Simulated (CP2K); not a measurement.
**C2F3N (SMILES N#CC(F)(F)F): GFN2-xTB**

Aim: the energy change on altering one bond length of C2F3N at GFN2-xTB, from 2 runs. 

Program for the calculation: CP2K 2026.2.

2 further runs of the same task are left out: 2 that didn't finish.

## 1. The system as given

C2F3N: 6 atoms, total charge 0, spin state singlet. As SMILES, `N#CC(F)(F)F`. The coordinates come from a PBE0-D4/def2-TZVP relaxation.

Bond lengths: N1–C2 1.146 Å, C2–C3 1.481 Å, C3–F4 1.326 Å, C3–F5 1.326 Å, C3–F6 1.326 Å. Angles: N1–C2–C3 180.0°, C2–C3–F4 110.1°, C2–C3–F5 110.1°, C2–C3–F6 110.1°, F4–C3–F5 108.8°, F4–C3–F6 108.8°, F5–C3–F6 108.8°.

## 2. The energy at GFN2-xTB

job.inp reads:

```
&GLOBAL
  PROJECT_NAME job
  RUN_TYPE ENERGY
  PRINT_LEVEL MEDIUM
&END

&FORCE_EVAL
  METHOD QS
  &DFT
    &QS
      METHOD XTB
      EPS_DEFAULT 1.0E-10
      &XTB
        GFN_TYPE TBLITE
        &TBLITE
          METHOD GFN2
        &END
        CHECK_ATOMIC_CHARGES F
      &END
    &END
    &POISSON
      PERIODIC NONE
      POISSON_SOLVER ANALYTIC
    &END
    &SCF
      SCF_GUESS ATOMIC
      EPS_SCF 1.0E-07
      MAX_SCF 150
      ADDED_MOS 2
      &DIAGONALIZATION
        ALGORITHM STANDARD
      &END
      &MIXING
        METHOD DIRECT_P_MIXING
        ALPHA 0.4
      &END
    &END
    &PRINT
      &MOMENTS
        PERIODIC F
        REFERENCE COM
        MAX_MOMENT 1
      &END
      &MO ON
        ENERGIES T
        OCCUPATION_NUMBERS T
        NDIGITS 6
        &EACH
          QS_SCF 0
        &END
        ADD_LAST NUMERIC
      &END
      &HIRSHFELD OFF
      &END
    &END
  &END
  &SUBSYS
    &CELL
      ABC 18.3 18.9 18
      PERIODIC NONE
    &END
    &COORD
      N     10.319050     7.980050     9.992500
      C      9.783150     8.874550     9.516800
      C      9.090550    10.030750     8.901800
      F      7.980950     9.629350     8.296700
      F      9.878450    10.612150     8.007500
      F      8.771750    10.919950     9.832600
    &END
  &END
&END
```

Started as:

```console
$ OMP_NUM_THREADS=1 cp2k.psmp -i job.inp -o job.out
```

What it wrote:

```text
CP2K| version string:                                       CP2K version 2026.2
 CP2K| Input file name                                                   job.inp

 GLOBAL| Basis set file name                                           BASIS_SET
 GLOBAL| Potential file name                                           POTENTIAL
 GLOBAL| Coordinate file name                                      __STD_INPUT__
 GLOBAL| Method name                                                        CP2K
 GLOBAL| Project name                                                        job
 GLOBAL| Run type                                                         ENERGY
 GLOBAL| FFT library                                                       FFTW3
 GLOBAL| Diagonalization library                                       ScaLAPACK
 GLOBAL| Global print level                                               MEDIUM
 GLOBAL| Total number of message passing processes                             1
 GLOBAL| Number of threads for this process                                    1
 GLOBAL| CPU model name                                 Intel(R) Xeon(R) 6975P-C

 CELL| Volume [angstrom^3]:                                          6225.660000
 CELL| Vector a [angstrom]:      18.300     0.000     0.000   |a| =    18.300000
 CELL| Vector b [angstrom]:       0.000    18.900     0.000   |b| =    18.900000
 CELL| Vector c [angstrom]:       0.000     0.000    18.000   |c| =    18.000000
 CELL| Angle (b,c), alpha [degree]:                                    90.000000
 CELL| Angle (a,c), beta  [degree]:                                    90.000000
 CELL| Angle (a,b), gamma [degree]:                                    90.000000
 CELL| Numerically orthorhombic:                                             YES
 CELL| Periodicity                                                          NONE

 GENERATE|  Preliminary Number of Bonds generated:                             0
 GENERATE|  Achieved consistency in connectivity generation.

                  #####   #####        #     #   #     #       #
                 #     # #     #      #    ##### #     #   # #####  ####
                 #     # #           #       #   ###   #       #   #    #
                 #     #  #####     #        #   #  #  #   #   #   ######
                 #   # #       #   #         #   #   # #   #   #   #
                 #    #  #     #  #          #   #  #  # # #   #    #   #
                  #### #  #####  #           #   ###   ##  #   #     ###

                                   GFN2-xTB
                                 Version 0.0
                            Johann V. Pototschnig

 xTB| Parameter file                                             xTB1_parameters
 xTB| Basis expansion STO-NG                                                   6
 xTB| Basis expansion STO-NG for Hydrogen                                      4
 xTB| Repulsive pair potential accuracy                               0.1000E-09
 xTB| Repulsive enhancement factor                                      0.000000
 xTB| Halogen interaction potential                                            T
 xTB| Halogen interaction potential cutoff radius                         20.000
 xTB| Nonbonded interactions                                                   F
 xTB| vdW potential type:                                              DFTD3(BJ)
 xTB| D3 Dispersion: Parameter                                         dftd3.dat
 xTB| Huckel constants ks kp kd                        1.850     2.250     2.000
 xTB| Huckel constants ksp k2sh                                  2.080     2.850
 xTB| Mataga-Nishimoto exponent                                            2.000
 xTB| Repulsion potential exponent                                         1.500
 xTB| Coordination number scaling kcn(s) kcn(p) kc     0.006    -0.003    -0.005
 xTB| Electronegativity scaling                                           -0.007
 xTB| Halogen potential scaling kxr kx2                          1.300     0.440
 xTB| SCC mixer:                                                       AUTO
 xTB| tblite accuracy:                                                 1.000E+00
 xTB| tblite SCC mixer damping:                                            0.400
 xTB| tblite SCC mixer iterations:                                           250
 xTB| tblite SCC mixer memory:                                               250
 xTB| tblite SCC mixer solver:                                         GVD
 xTB| tblite SCC mixer omega0:                                         1.000E-02
 xTB| tblite SCC mixer min weight:                                     1.000E+00
 xTB| tblite SCC mixer max weight:                                     1.000E+05
 xTB| tblite SCC mixer weight factor:                                  1.000E-02

 ATOMIC KIND INFORMATION

  1. Atomic kind: N                                     Number of atoms:       1

     Orbital Basis Set                                                 N _STO-4G

       Number of orbital shell sets:                                           2
       Number of orbital shells:                                               2
       Number of primitive Cartesian functions:                                8
       Number of Cartesian basis functions:                                    4
       Number of spherical basis functions:                                    4
       Norm type:                                                              3

     AE Potential information for                                       Nitrogen
       Gaussian exponent of the core charge distribution:               3.555556
       Electronic configuration (s p d ...):                       2   3   0   0

  2. Atomic kind: C                                     Number of atoms:       2

     Orbital Basis Set                                                 C _STO-4G

       Number of orbital shell sets:                                           2
       Number of orbital shells:                                               2
       Number of primitive Cartesian functions:                                8
       Number of Cartesian basis functions:                                    4
       Number of spherical basis functions:                                    4
       Norm type:                                                              3

     AE Potential information for                                         Carbon
       Gaussian exponent of the core charge distribution:               3.373250
       Electronic configuration (s p d ...):                       2   2   0   0

  3. Atomic kind: F                                     Number of atoms:       3

     Orbital Basis Set                                                 F _STO-4G

       Number of orbital shell sets:                                           2
       Number of orbital shells:                                               2
       Number of primitive Cartesian functions:                                8
       Number of Cartesian basis functions:                                    4
       Number of spherical basis functions:                                    4
       Norm type:                                                              3

     AE Potential information for                                       Fluorine
       Gaussian exponent of the core charge distribution:               3.858025
       Electronic configuration (s p d ...):                       2   5   0   0

 MOLECULE KIND INFORMATION

 All atoms are their own molecule, skipping detailed information

 TOTAL NUMBERS AND MAXIMUM NUMBERS

  Total number of            - Atomic kinds:                                   3
                             - Atoms:                                          6
                             - Shell sets:                                    12
                             - Shells:                                        12
                             - Primitive Cartesian functions:                 48
                             - Cartesian basis functions:                     24
                             - Spherical basis functions:                     24

  Maximum angular momentum of the orbital basis functions:                     1

 MODULE QUICKSTEP: ATOMIC COORDINATES IN ANGSTROM

   Atom Kind Element         X             Y             Z       Z(eff)     Mass
      1    1 N     7     10.319050      7.980050      9.992500   5.0000  14.0067
      2    2 C     6      9.783150      8.874550      9.516800   4.0000  12.0107
      3    2 C     6      9.090550     10.030750      8.901800   4.0000  12.0107
      4    3 F     9      7.980950      9.629350      8.296700   7.0000  18.9984
      5    3 F     9      9.878450     10.612150      8.007500   7.0000  18.9984
      6    3 F     9      8.771750     10.919950      9.832600   7.0000  18.9984

 SCF PARAMETERS         Density guess:                                    ATOMIC
                        --------------------------------------------------------
                        max_scf:                                             150
                        max_scf_history:                                       0
                        max_diis:                                              4
                        --------------------------------------------------------
                        eps_scf:                                        1.00E-07
                        eps_scf_history:                                0.00E+00
                        eps_diis:                                       1.00E-01
                        eps_eigval:                                     1.00E-05
                        --------------------------------------------------------
                        level_shift [a.u.]:                             0.000000
                        added MOs                                         7    0
                        --------------------------------------------------------
                        Mixing method:                           DIRECT_P_MIXING
                        --------------------------------------------------------
                        Smear method:                                FERMI_DIRAC
                        Electronic temperature [K]:                        300.0
                        Electronic temperature [a.u.]:                  9.50E-04
                        Accuracy threshold:                             1.00E-06
                        --------------------------------------------------------
                        No outer SCF

 PW_GRID| Information for grid number                                          1
 PW_GRID| Cutoff [a.u.]                                                      1.0
 PW_GRID| spherical cutoff:                                                   NO
 PW_GRID|   Bounds   1             -7       7                Points:          15
 PW_GRID|   Bounds   2             -9       8                Points:          18
 PW_GRID|   Bounds   3             -7       7                Points:          15
 PW_GRID| Volume element (a.u.^3)   10.37         Volume (a.u.^3)     42012.8367
 PW_GRID| Grid span                                                    FULLSPACE

 POISSON| Solver                                                        ANALYTIC
 POISSON| Periodicity                                                       NONE

 Extrapolation method: initial_guess

 Number of electrons:                                                         34
 Number of occupied orbitals:                                                 17
 Number of molecular orbitals:                                                24

 Number of orbital functions:                                                 24
 Number of independent orbital functions:                                     24

 SCF WAVEFUNCTION OPTIMIZATION

  Step     Update method      Time    Convergence         Total energy    Change
  ------------------------------------------------------------------------------
     1 TBLite/Diag 0.40E+00    0.0     1.02812274       -19.0819023101 -1.91E+01
     2 TBLite/Diag 0.40E+00    0.0     1.33975573       -20.4747292058 -1.39E+00
     3 TBLite/Diag 0.40E+00    0.0     0.60965283       -21.3312931623 -8.57E-01
     4 TBLite/Diag 0.40E+00    0.0     0.03132004       -21.3352143023 -3.92E-03
     5 TBLite/Diag 0.40E+00    0.0     0.00207416       -21.3350727634  1.42E-04
     6 TBLite/Diag 0.40E+00    0.0     0.01006376       -21.3355568210 -4.84E-04
     7 TBLite/Diag 0.40E+00    0.0     0.00948883       -21.3358546353 -2.98E-04
     8 TBLite/Diag 0.40E+00    0.0     0.00140856       -21.3358696131 -1.50E-05
     9 TBLite/Diag 0.40E+00    0.0     0.00137383       -21.3358733738 -3.76E-06
    10 TBLite/Diag 0.40E+00    0.0     0.00010062       -21.3358733763 -2.48E-09
    11 TBLite/Diag 0.40E+00    0.0     0.00003872       -21.3358733800 -3.77E-09
    12 TBLite/Diag 0.40E+00    0.0     0.00000520       -21.3358733801 -2.98E-11
    13 TBLite/Diag 0.40E+00    0.0     0.00000101       -21.3358733801 -2.06E-12
    14 TBLite/Diag 0.40E+00    0.0     0.00000004       -21.3358733801 -1.78E-14

  *** SCF run converged in    14 steps ***

  Core Hamiltonian energy:                                    -21.53773463137078
  Repulsive potential energy:                                   0.15560074762396
  Electrostatic energy:                                         0.04897919999167
  Self-consistent dispersion energy:                           -0.00271907260879
  Non-self consistent dispersion energy:                        0.00000037630715
  Correction for halogen bonding:                               0.00000000000000
  Electronic entropic energy:                                  -0.00000000000000
  Fermi energy:                                                -0.33684196412559

  Total energy:                                               -21.33587338005679
  Total energy (extrapolated to T->0):                        -21.33587338005679

 MULLIKEN POPULATION ANALYSIS

  # Atom   Element   Kind        Atomic population                    Net charge
       1     N          1                 5.086795                     -0.086795
       2     C          2                 3.896516                      0.103484
       3     C          2                 3.485773                      0.514227
       4     F          3                 7.176954                     -0.176954
       5     F          3                 7.176968                     -0.176968
       6     F          3                 7.176993                     -0.176993
 # Total charge                          34.000000                     -0.000000

 TB_DIPOLE| Dipole type                                             non-periodic
 TB_DIPOLE| Ref. Point [Bohr]      17.44428746      18.51194620      17.05784739
 TB_DIPOLE| Moment [a.u.]           0.14812563      -0.24736321       0.13146109
 TB_DIPOLE| Moment [Debye]          0.37649777      -0.62873451       0.33414074
 TB_DIPOLE| Derivative [a.u.]       0.00000000       0.00000000       0.00000000

 MO| EIGENVALUES AND OCCUPATION NUMBERS
 MO|
 MO|  Index      Eigenvalue [a.u.]        Eigenvalue [eV]             Occupation
 MO|      1              -0.922467             -25.101598               2.000000
 MO|      2              -0.910176             -24.767140               2.000000
 MO|      3              -0.910163             -24.766782               2.000000
 MO|      4              -0.741502             -20.177285               2.000000
 MO|      5              -0.716210             -19.489075               2.000000
 MO|      6              -0.681627             -18.548003               2.000000
 MO|      7              -0.663670             -18.059379               2.000000
 MO|      8              -0.663667             -18.059302               2.000000
 MO|      9              -0.588071             -16.002224               2.000000
 MO|     10              -0.588069             -16.002171               2.000000
 MO|     11              -0.573956             -15.618144               2.000000
 MO|     12              -0.573953             -15.618057               2.000000
 MO|     13              -0.573417             -15.603472               2.000000
 MO|     14              -0.567057             -15.430403               2.000000
 MO|     15              -0.563487             -15.333263               2.000000
 MO|     16              -0.563485             -15.333206               2.000000
 MO|     17              -0.502143             -13.664008               2.000000
 MO|     18              -0.303916              -8.269988               0.000000
 MO|     19              -0.303915              -8.269958               0.000000
 MO|     20              -0.010574              -0.287739               0.000000
 MO|     21               0.092801               2.525253               0.000000
 MO|     22               0.096009               2.612550               0.000000
 MO|     23               0.096073               2.614276               0.000000
 MO|     24               1.013777              27.586281               0.000000
 MO| Sum:                                                              34.000000
 MO| E(Fermi):           -0.336842 a.u.         -9.165936 eV
 MO| Band gap:            0.198227 a.u.          5.394020 eV

 ENERGY| Total FORCE_EVAL ( QS ) energy [hartree]            -21.335873380056793

 MEMORY| Estimated peak process memory [MiB]                                 190

 -------------------------------------------------------------------------------
 ----                             MULTIGRID INFO                            ----
 -------------------------------------------------------------------------------
 total grid count     :           600              cutoff [a.u.]            1.00

 -------------------------------------------------------------------------------
 -                                                                             -
 -                                T I M I N G                                  -
 -                                                                             -
 -------------------------------------------------------------------------------
 SUBROUTINE                       CALLS  ASD         SELF TIME        TOTAL TIME
                                MAXIMUM       AVERAGE  MAXIMUM  AVERAGE  MAXIMUM
 CP2K                                 1  1.0    0.003    0.003    0.030    0.030
 qs_energies                          1  2.0    0.000    0.000    0.023    0.023
 scf_env_do_scf                       1  3.0    0.000    0.000    0.020    0.020
 scf_env_do_scf_inner_loop           14  4.0    0.002    0.002    0.020    0.020
 qs_scf_new_mos                      14  5.0    0.000    0.000    0.015    0.015
 calculate_dm_sparse                 15  6.0    0.000    0.000    0.008    0.008
 cp_dbcsr_plus_fm_fm_t               15  7.0    0.000    0.000    0.008    0.008
 dbcsr_multiply_generic              15  8.0    0.000    0.000    0.006    0.006
 copy_dbcsr_to_fm                    29  6.4    0.000    0.000    0.004    0.004
 make_m2s                            30  9.0    0.000    0.000    0.003    0.003
 dbcsr_complete_redistribute         59  8.2    0.001    0.001    0.003    0.003
 qs_init_subsys                       1  2.0    0.001    0.001    0.003    0.003
 eigensolver                         15  6.0    0.000    0.000    0.003    0.003
 qs_diis_b_step                      13  6.0    0.000    0.000    0.003    0.003
 cp_fm_syevd                         15  7.0    0.000    0.000    0.002    0.002
 -------------------------------------------------------------------------------

 -------------------------------------------------------------------------------
```

It took 0.91 s on 1 thread of Intel Xeon 6975P-C (Granite Rapids), shared host; peak memory 0.23 GiB.

(Continued in part 2 of 2.)
